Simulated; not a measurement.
CaCO₃ (R-3c, No. 167), treated with r²SCAN+rVV10 (plane waves, PAW).

Run with plane-wave cutoff 560 eV, 8×8×8 k mesh, Fermi–Dirac smearing 0.01 eV, scalar-relativistic PAW data made under PBE.

Computed points:

| V (Å³/atom) | E − E_lowest (meV/atom) |
|---|---|
| 11.611 | 5.33 |
| 11.852 | 1.28 |
| 12.094 | 0.00 |
| 12.336 | 1.20 |
| 12.578 | 4.64 |

### Question
What bulk modulus B0 and pressure derivative B′ does a third-order Birch–Murnaghan fit give?

### Answer
V0 = 12.094 Å³/atom, B0 = 82.2 GPa, B′ = 4.3 (fit to the energies at full precision).

Shape and atoms are relaxed at each volume.

Note: the bulk modulus comes from volumes at which shape and atoms were relaxed.

Static lattice: no zero-point or thermal effects.

Cost on a shared machine: around 16 core-minutes (rough).
